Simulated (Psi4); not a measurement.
Here is a job for Psi4.
```
memory 2 GB

molecule mol {
0 1
Cl   -0.000000   -0.000000   -1.008426
Cl    0.000000    0.000000    1.008426
}

set {
  basis def2-sv(p)
  reference uks
}

energy('blyp')
print_variables()
```

Question: Give the number of basis functions at the level BLYP/def2-SV(P) (Psi4).

Answer: 36

Question: What total energy does BLYP/def2-SV(P) give?

Answer: -920.0600 Eh

Question: Estimate the nuclear repulsion energy that BLYP/def2-SV(P) returns for this input.

Answer: 75.8272 Eh

Question: What dipole moment does BLYP/def2-SV(P) give?

Answer: 0.00 D
